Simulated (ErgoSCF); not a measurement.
# HBS (hydrogen boron sulfide): levels of theory compared

We compute a comparison of 6 runs (HF/STO-3G, HF/def2-SVP, B3LYP/6-31G*, PBE0/def2-SVP, SVWN5/pcseg-1, SVWN5/def2-TZVP) of HBS (hydrogen boron sulfide). 

The calculation is run with ErgoSCF 3.8.

### Step 1. The structure to begin with

HBS has 3 atoms, charge 0, and is taken as a singlet. As SMILES, `B=S`. The shape is that of a GFN2-xTB optimisation.

Bond lengths: B1–S2 1.592 Å, B1–H3 1.144 Å. Angles: S2–B1–H3 179.9°.

### Step 2. The energy at HF/STO-3G (run 1)

Contents of job.ego:

```
# HF on BHS
set_nthreads("env")
molecule_inline Angstrom
B       -0.041030      -0.016100       0.142540
S        0.395320       0.146510      -1.379660
H       -0.354300      -0.130410       1.237110
EOF
charge = 0
scf.max_number_of_iterations = 120
tmpdir = "."
basis = "STO-3G"
scf.use_diagonalization = 1
scf.output_mulliken_pop = 1
run "HF"
```

The basis set STO-3G is read from a file made from the Basis Set Exchange's data (not shown).

The run is started by

```bash
$ ergo job.ego
```

Output:

```text
[...]
INSC SCF_general constructor, number of basis functions: 15
[...]
INSC Energy   1 =       -363.61053171588
[...]
INDE E_LUMO =          0.28756773527
[...]
INSC Energy  15 =       -418.12128294184  ( diff      0.000000000000171 )
[...]
RESC CONVERGED after  15 iterations.
RESC FINAL ENERGY:       -418.12128294184
[...]
INSC SCF: dipole_moment_x [atomic units] =      -0.10452599
INSC SCF: dipole_moment_y [atomic units] =      -0.03940841
INSC SCF: dipole_moment_z [atomic units] =       0.36431265
[...]
```

It took 0.86 s on 1 thread of Arm Neoverse V1, shared host; peak memory 0.26 GiB.

### Step 3. A single-point energy at HF/def2-SVP (run 2)

Contents of mol.xyz:

```xyz
3

B     -0.041030    -0.016100     0.142540
S      0.395320     0.146510    -1.379660
H     -0.354300    -0.130410     1.237110
```

Contents of job.ego:

```
set_nthreads(1)
scf.output_mulliken_pop = 1
scf.max_number_of_iterations = 120
charge = 0
spin_polarization = 0
tmpdir = "."
scf.use_diagonalization = 1
basis = "def2-SVP"
molecule "mol.xyz"
run "HF"
```

The basis set def2-SVP is read from a file made from the Basis Set Exchange's data (not shown).

The run is started by

```bash
$ ergo job.ego
```

Output:

```text
[...]
INSC SCF_general constructor, number of basis functions: 37
[...]
INSC Energy   1 =       -197.34534405232
[...]
INDE E_LUMO =          0.09629960411
[...]
INSC Energy  19 =       -422.66617693790  ( diff     -0.000000000001933 )
[...]
RESC CONVERGED after  19 iterations.
RESC FINAL ENERGY:       -422.66617693790
[...]
INSC SCF: dipole_moment_x [atomic units] =      -0.20695812
INSC SCF: dipole_moment_y [atomic units] =      -0.07715043
INSC SCF: dipole_moment_z [atomic units] =       0.72195193
[...]
```

Wall time 3.9 s (1 thread of Arm Neoverse V1, shared host); peak memory 0.26 GiB.

Runs 3 to 5 aren't shown in full; the table further down has their settings and results.

### Step 4. A single-point energy at SVWN5/def2-TZVP (run 6)

Contents of job.ego:

```
set_nthreads(1)
molecule_inline
B     -0.07753546    -0.03042459     0.26936156
S      0.74704653     0.27686377    -2.60717955
H     -0.66952997    -0.24643918     2.33779909
EOF
XC.sparse_mode = 0
basis = "def2-TZVP"
scf.max_number_of_iterations = 120
scf.use_diagonalization = 1
scf.output_mulliken_pop = 1
tmpdir = "."
XC.radint = 1e-11
XC.angint = 41
run "SVWN5"
```

The basis set def2-TZVP is read from a file made from the Basis Set Exchange's data (not shown).

The run is started by

```bash
$ ergo < job.ego
```

Output:

```text
[...]
INSC SCF_general constructor, number of basis functions: 74
[...]
INSC Energy   1 =       -154.20657572730
[...]
INDE E_LUMO =         -0.08386946315
[...]
INSC Energy  16 =       -422.01030913372  ( diff     -0.000000000001990 )
[...]
RESC CONVERGED after  16 iterations.
RESC FINAL ENERGY:       -422.01030913372
[...]
INSC SCF: dipole_moment_x [atomic units] =      -0.12777513
INSC SCF: dipole_moment_y [atomic units] =      -0.04749732
INSC SCF: dipole_moment_z [atomic units] =       0.44582644
[...]
```

It took 17 s on 1 thread of Arm Neoverse V1, shared host; peak memory 0.26 GiB.

### Step 5. Overview of the runs

```csv
run,level,integration grid,radint,angular grid order,energy (Eh),dipole moment (D),wall time
1,HF/STO-3G,–,–,–,-418.121283,0.97,0.86 s
2,HF/def2-SVP,–,–,–,-422.666177,1.92,3.9 s
3,B3LYP/6-31G* (spherical functions),Turbo,1e-11,41,-423.649820,1.54,8.7 s
4,PBE0/def2-SVP,Turbo,1e-11,41,-423.327186,1.35,8.1 s
5,SVWN5/pcseg-1,Turbo,1e-11,41,-421.970818,1.30,3.9 s
6,SVWN5/def2-TZVP,Turbo,1e-11,41,-422.010309,1.18,17 s
```

### Step 6. Summary of results

```
            quantity          value
 run 6: total energy  -422.01031 Eh
run 6: dipole moment         1.18 D
```

**Reading.** The dipole moment runs from 0.97 D (HF/STO-3G) to 1.92 D (HF/def2-SVP). Totals of different functionals can't be ranked against each other. In run 1 the basis is minimal, so dipoles, gaps and forces are rough. All runs together took 43 s, the longest 17 s.
